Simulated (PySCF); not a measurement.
PySCF input file for C2H5, SMILES C[CH2], multiplicity 2, M06-2X/def2-TZVPD. Coordinates come from a r2SCAN-D4/def2-TZVP optimisation. The isomer is the one that the SMILES or the coordinates give; other isomers of the formula were not compared.

```python
import numpy as np
from pyscf import gto, scf, dft, lo
from pyscf.data import radii
from pyscf.prop.polarizability import uks as pol

mol = gto.M(
    atom='''
    C     0.79084879   -0.01828600    0.00000000
    C    -0.69062822   -0.00200819    0.00000000
    H     1.34792200    0.04044270   -0.92651702
    H     1.34792200    0.04044270    0.92651702
    H    -1.08959440    1.02469266   -0.00000000
    H    -1.10378652   -0.49190646   -0.88568701
    H    -1.10378652   -0.49190646    0.88568700
    ''',
    basis='def2-TZVPD',
    charge=0,
    spin=1,
    max_memory=1600,
    verbose=4,
)
mf = dft.UKS(mol, xc='m06-2x').density_fit(auxbasis='def2-universal-jkfit')
mf.grids.level = 4
mf.conv_tol = 1e-10
mf.max_cycle = 100
mf.kernel()
fine, coarse = mf.grids, dft.Grids(mol).set(level=1).build(with_non0tab=True)
for _ in range(3):  # follow internal instabilities
    mf.grids = coarse
    mo, _, stable, _ = mf.stability(return_status=True, nroots=4)
    mf.grids = fine
    if stable:
        break
    mf.kernel(mf.make_rdm1(mo, mf.mo_occ))
mf.analyze()

# [left out here: the lines that compute and print the populations, bond orders and multipoles]
```

Output:

```
PySCF version 2.14.0

[INPUT] verbose = 4
[INPUT] num. atoms = 7
[INPUT] num. electrons = 17
[INPUT] charge = 0
[INPUT] spin (= nelec alpha-beta = 2S) = 1
[INPUT] symmetry False subgroup None
[INPUT] Mole.unit = angstrom
[INPUT] Symbol           X                Y                Z      unit          X                Y                Z       unit  Magmom
[INPUT]  1 C      0.790848790000  -0.018286000000   0.000000000000 AA    1.494487619044  -0.034555531914   0.000000000000 Bohr   0.0
[INPUT]  2 C     -0.690628220000  -0.002008190000   0.000000000000 AA   -1.305098189696  -0.003794929106   0.000000000000 Bohr   0.0
[INPUT]  3 H      1.347922000000   0.040442700000  -0.926517020000 AA    2.547203417276   0.076425626738  -1.750863417548 Bohr   0.0
[INPUT]  4 H      1.347922000000   0.040442700000   0.926517020000 AA    2.547203417276   0.076425626738   1.750863417548 Bohr   0.0
[INPUT]  5 H     -1.089594400000   1.024692660000   0.000000000000 AA   -2.059035002860   1.936388489252   0.000000000000 Bohr   0.0
[INPUT]  6 H     -1.103786520000  -0.491906460000  -0.885687010000 AA   -2.085854222787  -0.929568488304  -1.673705880985 Bohr   0.0
[INPUT]  7 H     -1.103786520000  -0.491906460000   0.885687000000 AA   -2.085854222787  -0.929568488304   1.673705862088 Bohr   0.0

nuclear repulsion = 37.0181055702564
number of shells = 51
number of NR pGTOs = 159
number of NR cGTOs = 119
basis = def2-TZVPD
ecp = {}


[settings echo left out]
init E= -79.1164296337843
  alpha nocc = 9  HOMO = -0.162341490235256  LUMO = 0.0112297686132702
  beta  nocc = 8  HOMO = -0.39538747094419  LUMO = -0.162341490235249

WARN: HOMO -0.162341490235256 >= LUMO -0.162341490235249

cycle= 1 E= -79.1216839998675  delta_E= -0.00525  |g|= 0.136  |ddm|= 1.27
  alpha nocc = 9  HOMO = -0.227900726342668  LUMO = 0.0226385335146872
  beta  nocc = 8  HOMO = -0.397267356633031  LUMO = -0.00924842501991208
  HOMO = -0.227900726343  LUMO = -0.00924842501991  gap/eV = 5.94983
[...]
spin_pop of  0 C 4pz       0.00003
spin_pop of  0 C 3dxy      0.00017
spin_pop of  0 C 3dyz     -0.00001
spin_pop of  0 C 3dz^2    -0.00038
spin_pop of  0 C 3dxz     -0.00012
spin_pop of  0 C 3dx2-y2   -0.00084
spin_pop of  0 C 4dxy      0.00033
spin_pop of  0 C 4dyz     -0.00000
spin_pop of  0 C 4dz^2    -0.00004
spin_pop of  0 C 4dxz      0.00005
spin_pop of  0 C 4dx2-y2    0.00001
spin_pop of  0 C 5dxy      0.00040
spin_pop of  0 C 5dyz      0.00000
spin_pop of  0 C 5dz^2    -0.00002
spin_pop of  0 C 5dxz      0.00003
spin_pop of  0 C 5dx2-y2   -0.00001
spin_pop of  0 C 4f-3      0.00012
spin_pop of  0 C 4f-2      0.00000
spin_pop of  0 C 4f-1      0.00003
spin_pop of  0 C 4f+0     -0.00000
spin_pop of  0 C 4f+1      0.00002
spin_pop of  0 C 4f+2      0.00001
spin_pop of  0 C 4f+3     -0.00001
spin_pop of  1 C 1s       -0.00000
spin_pop of  1 C 2s       -0.00728
spin_pop of  1 C 3s        0.00005
spin_pop of  1 C 4s        0.00003
spin_pop of  1 C 5s        0.00002
spin_pop of  1 C 6s        0.00002
spin_pop of  1 C 2px      -0.02576
spin_pop of  1 C 2py      -0.01445
spin_pop of  1 C 2pz      -0.00289
spin_pop of  1 C 3px      -0.00005
spin_pop of  1 C 3py       0.00054
spin_pop of  1 C 3pz       0.00008
spin_pop of  1 C 4px       0.00000
spin_pop of  1 C 4py       0.00005
spin_pop of  1 C 4pz       0.00002
spin_pop of  1 C 3dxy      0.00161
spin_pop of  1 C 3dyz     -0.00000
spin_pop of  1 C 3dz^2    -0.00000
spin_pop of  1 C 3dxz     -0.00001
spin_pop of  1 C 3dx2-y2   -0.00009
spin_pop of  1 C 4dxy      0.00033
spin_pop of  1 C 4dyz      0.00001
spin_pop of  1 C 4dz^2    -0.00001
spin_pop of  1 C 4dxz      0.00003
spin_pop of  1 C 4dx2-y2   -0.00001
spin_pop of  1 C 5dxy      0.00201
spin_pop of  1 C 5dyz      0.00000
spin_pop of  1 C 5dz^2     0.00005
spin_pop of  1 C 5dxz      0.00002
spin_pop of  1 C 5dx2-y2    0.00001
spin_pop of  1 C 4f-3      0.00006
spin_pop of  1 C 4f-2      0.00000
spin_pop of  1 C 4f-1      0.00002
spin_pop of  1 C 4f+0     -0.00000
spin_pop of  1 C 4f+1      0.00001
spin_pop of  1 C 4f+2     -0.00000
spin_pop of  1 C 4f+3     -0.00001
spin_pop of  2 H 1s       -0.03499
spin_pop of  2 H 2s       -0.00003
spin_pop of  2 H 3s        0.00016
spin_pop of  2 H 2px      -0.00001
spin_pop of  2 H 2py       0.00219
spin_pop of  2 H 2pz      -0.00001
spin_pop of  2 H 3px       0.00005
spin_pop of  2 H 3py       0.00150
spin_pop of  2 H 3pz      -0.00002
spin_pop of  3 H 1s       -0.03499
spin_pop of  3 H 2s       -0.00003
spin_pop of  3 H 3s        0.00016
spin_pop of  3 H 2px      -0.00001
spin_pop of  3 H 2py       0.00219
spin_pop of  3 H 2pz      -0.00001
spin_pop of  3 H 3px       0.00005
spin_pop of  3 H 3py       0.00150
spin_pop of  3 H 3pz      -0.00002
spin_pop of  4 H 1s        0.05351
spin_pop of  4 H 2s        0.00031
spin_pop of  4 H 3s        0.00017
spin_pop of  4 H 2px       0.00017
spin_pop of  4 H 2py       0.00017
spin_pop of  4 H 2pz       0.00002
spin_pop of  4 H 3px       0.00014
spin_pop of  4 H 3py       0.00006
spin_pop of  4 H 3pz       0.00004
spin_pop of  5 H 1s        0.01217
spin_pop of  5 H 2s        0.00013
spin_pop of  5 H 3s        0.00003
spin_pop of  5 H 2px       0.00005
spin_pop of  5 H 2py       0.00004
spin_pop of  5 H 2pz       0.00003
spin_pop of  5 H 3px       0.00005
spin_pop of  5 H 3py       0.00007
spin_pop of  5 H 3pz       0.00005
spin_pop of  6 H 1s        0.01217
spin_pop of  6 H 2s        0.00013
spin_pop of  6 H 3s        0.00003
spin_pop of  6 H 2px       0.00005
spin_pop of  6 H 2py       0.00004
spin_pop of  6 H 2pz       0.00003
spin_pop of  6 H 3px       0.00005
spin_pop of  6 H 3py       0.00007
spin_pop of  6 H 3pz       0.00005
 ** Mulliken Spin Density (per atom)  **
spin density of  0 C =      1.02805
spin density of  1 C =     -0.04557
spin density of  2 H =     -0.03116
spin density of  3 H =     -0.03116
spin density of  4 H =      0.05459
spin density of  5 H =      0.01263
spin density of  6 H =      0.01263
 ** Mulliken pop alpha/beta on meta-lowdin orthogonal AOs **
 ** Mulliken pop       alpha | beta **
pop of  0 C 1s        0.99997 | 0.99997
pop of  0 C 2s        0.55244 | 0.50656
pop of  0 C 3s        0.00110 | 0.00140
pop of  0 C 4s        0.00018 | 0.00012
pop of  0 C 5s        0.00007 | 0.00006
pop of  0 C 6s        0.00007 | 0.00007
pop of  0 C 2px       0.53349 | 0.50503
pop of  0 C 2py       0.95595 | 0.04090
pop of  0 C 2pz       0.57714 | 0.54687
pop of  0 C 3px       0.00138 | 0.00124
pop of  0 C 3py       0.00856 | 0.00013
pop of  0 C 3pz       0.00129 | 0.00107
pop of  0 C 4px       0.00020 | 0.00027
pop of  0 C 4py       0.00013 | 0.00001
pop of  0 C 4pz       0.00009 | 0.00006
pop of  0 C 3dxy      0.00024 | 0.00006
pop of  0 C 3dyz      0.00004 | 0.00005
pop of  0 C 3dz^2     0.00069 | 0.00107
pop of  0 C 3dxz      0.00042 | 0.00054
pop of  0 C 3dx2-y2    0.00052 | 0.00136
pop of  0 C 4dxy      0.00040 | 0.00007
pop of  0 C 4dyz      0.00000 | 0.00001
pop of  0 C 4dz^2     0.00007 | 0.00011
pop of  0 C 4dxz      0.00039 | 0.00034
pop of  0 C 4dx2-y2    0.00002 | 0.00001
pop of  0 C 5dxy      0.00044 | 0.00004
pop of  0 C 5dyz      0.00000 | 0.00000
pop of  0 C 5dz^2     0.00010 | 0.00012
pop of  0 C 5dxz      0.00005 | 0.00002
pop of  0 C 5dx2-y2    0.00003 | 0.00004
pop of  0 C 4f-3      0.00012 | 0.00000
pop of  0 C 4f-2      0.00001 | 0.00001
pop of  0 C 4f-1      0.00004 | 0.00001
pop of  0 C 4f+0      0.00003 | 0.00003
pop of  0 C 4f+1      0.00042 | 0.00040
pop of  0 C 4f+2      0.00016 | 0.00015
pop of  0 C 4f+3      0.00012 | 0.00013
pop of  1 C 1s        0.99997 | 0.99997
pop of  1 C 2s        0.50268 | 0.50996
pop of  1 C 3s        0.00113 | 0.00108
pop of  1 C 4s        0.00046 | 0.00043
pop of  1 C 5s        0.00007 | 0.00006
pop of  1 C 6s        0.00008 | 0.00006
pop of  1 C 2px       0.50898 | 0.53474
pop of  1 C 2py       0.55484 | 0.56929
pop of  1 C 2pz       0.56535 | 0.56823
pop of  1 C 3px       0.00091 | 0.00096
pop of  1 C 3py       0.00089 | 0.00034
pop of  1 C 3pz       0.00093 | 0.00085
pop of  1 C 4px       0.00022 | 0.00021
pop of  1 C 4py       0.00005 | 0.00000
pop of  1 C 4pz       0.00006 | 0.00004
pop of  1 C 3dxy      0.00167 | 0.00005
pop of  1 C 3dyz      0.00037 | 0.00037
pop of  1 C 3dz^2     0.00049 | 0.00049
pop of  1 C 3dxz      0.00021 | 0.00022
pop of  1 C 3dx2-y2    0.00061 | 0.00070
pop of  1 C 4dxy      0.00041 | 0.00008
pop of  1 C 4dyz      0.00010 | 0.00009
pop of  1 C 4dz^2     0.00008 | 0.00009
pop of  1 C 4dxz      0.00024 | 0.00021
pop of  1 C 4dx2-y2    0.00005 | 0.00006
pop of  1 C 5dxy      0.00202 | 0.00001
pop of  1 C 5dyz      0.00003 | 0.00002
pop of  1 C 5dz^2     0.00009 | 0.00004
pop of  1 C 5dxz      0.00003 | 0.00001
pop of  1 C 5dx2-y2    0.00010 | 0.00009
pop of  1 C 4f-3      0.00009 | 0.00004
pop of  1 C 4f-2      0.00002 | 0.00002
pop of  1 C 4f-1      0.00039 | 0.00037
pop of  1 C 4f+0      0.00001 | 0.00001
pop of  1 C 4f+1      0.00021 | 0.00020
pop of  1 C 4f+2      0.00001 | 0.00001
pop of  1 C 4f+3      0.00030 | 0.00030
pop of  2 H 1s        0.42009 | 0.45508
pop of  2 H 2s        0.00199 | 0.00202
pop of  2 H 3s        0.00135 | 0.00119
pop of  2 H 2px       0.00029 | 0.00030
pop of  2 H 2py       0.00220 | 0.00001
pop of  2 H 2pz       0.00035 | 0.00036
pop of  2 H 3px       0.00028 | 0.00023
pop of  2 H 3py       0.00153 | 0.00003
pop of  2 H 3pz       0.00018 | 0.00019
pop of  3 H 1s        0.42009 | 0.45508
pop of  3 H 2s        0.00199 | 0.00202
pop of  3 H 3s        0.00135 | 0.00119
pop of  3 H 2px       0.00029 | 0.00030
pop of  3 H 2py       0.00220 | 0.00001
pop of  3 H 2pz       0.00035 | 0.00036
pop of  3 H 3px       0.00028 | 0.00023
pop of  3 H 3py       0.00153 | 0.00003
pop of  3 H 3pz       0.00018 | 0.00019
pop of  4 H 1s        0.46342 | 0.40991
pop of  4 H 2s        0.00172 | 0.00141
pop of  4 H 3s        0.00124 | 0.00107
pop of  4 H 2px       0.00037 | 0.00020
pop of  4 H 2py       0.00047 | 0.00030
pop of  4 H 2pz       0.00008 | 0.00006
pop of  4 H 3px       0.00040 | 0.00026
pop of  4 H 3py       0.00009 | 0.00003
pop of  4 H 3pz       0.00029 | 0.00025
pop of  5 H 1s        0.44323 | 0.43106
pop of  5 H 2s        0.00177 | 0.00164
pop of  5 H 3s        0.00117 | 0.00114
pop of  5 H 2px       0.00021 | 0.00016
pop of  5 H 2py       0.00013 | 0.00010
pop of  5 H 2pz       0.00030 | 0.00027
pop of  5 H 3px       0.00031 | 0.00025
pop of  5 H 3py       0.00018 | 0.00011
pop of  5 H 3pz       0.00016 | 0.00011
pop of  6 H 1s        0.44323 | 0.43106
pop of  6 H 2s        0.00177 | 0.00164
pop of  6 H 3s        0.00117 | 0.00114
pop of  6 H 2px       0.00021 | 0.00016
pop of  6 H 2py       0.00013 | 0.00010
pop of  6 H 2pz       0.00030 | 0.00027
pop of  6 H 3px       0.00031 | 0.00025
pop of  6 H 3py       0.00018 | 0.00011
pop of  6 H 3pz       0.00016 | 0.00011
In total             9.00000 | 8.00000
 [note: PySCF takes these on meta-Lowdin orbitals]
 ** Mulliken atomic charges   ( Nelec_alpha | Nelec_beta ) **
charge of  0C =     -0.24469  (     3.63637      2.60832 )
charge of  1C =     -0.33384  (     3.14414      3.18971 )
charge of  2H =      0.11235  (     0.42825      0.45941 )
charge of  3H =      0.11235  (     0.42825      0.45941 )
charge of  4H =      0.11843  (     0.46808      0.41349 )
charge of  5H =      0.11770  (     0.44746      0.43483 )
charge of  6H =      0.11770  (     0.44746      0.43483 )
Dipole moment(X, Y, Z, Debye): -0.27015,  0.11971,  0.00000
Mulliken charges [-0.7053 -0.617   0.2889  0.2889  0.2227  0.2609  0.2609] spin [ 1.1207 -0.0588 -0.0622 -0.0622  0.0477  0.0074  0.0074]
lowdin charges [-0.0527 -0.2153  0.0346  0.0346  0.0698  0.0645  0.0645] spin [0.7414 0.125  0.0408 0.0408 0.0372 0.0075 0.0075]
meta_lowdin charges [-0.2447 -0.3338  0.1123  0.1123  0.1184  0.1177  0.1177] spin [ 1.028  -0.0456 -0.0312 -0.0312  0.0546  0.0126  0.0126]
bond order C1-C2: Mayer 0.650, Wiberg (Lowdin) 1.649
bond order C1-H3: Mayer 0.921, Wiberg (Lowdin) 0.976
bond order C2-H3: Mayer -0.029, Wiberg (Lowdin) 0.190
bond order C1-H4: Mayer 0.921, Wiberg (Lowdin) 0.976
bond order C2-H4: Mayer -0.029, Wiberg (Lowdin) 0.190
bond order H3-H4: Mayer -0.000, Wiberg (Lowdin) 0.131
bond order C1-H5: Mayer 0.008, Wiberg (Lowdin) 0.194
bond order C2-H5: Mayer 0.959, Wiberg (Lowdin) 0.876
bond order C1-H6: Mayer -0.033, Wiberg (Lowdin) 0.189
bond order C2-H6: Mayer 0.968, Wiberg (Lowdin) 0.885
bond order H5-H6: Mayer 0.009, Wiberg (Lowdin) 0.115
bond order C1-H7: Mayer -0.033, Wiberg (Lowdin) 0.189
bond order C2-H7: Mayer 0.968, Wiberg (Lowdin) 0.885
bond order H5-H7: Mayer 0.009, Wiberg (Lowdin) 0.115
bond order H6-H7: Mayer 0.032, Wiberg (Lowdin) 0.113
dipole / D [-0.2702  0.1197  0.    ] traceless quadrupole (Buckingham) / D A [[ 0.0966  0.2346 -0.    ]
 [ 0.2346 -1.3648 -0.    ]
 [-0.     -0.      1.2682]]
ESP charges [-0.3783 -0.0379  0.1369  0.1369  0.0454  0.0486  0.0486]
Isotropic polarizability 27.8376085024
Polarizability anisotropy 5.13422520489
```

Self-consistency was reached.
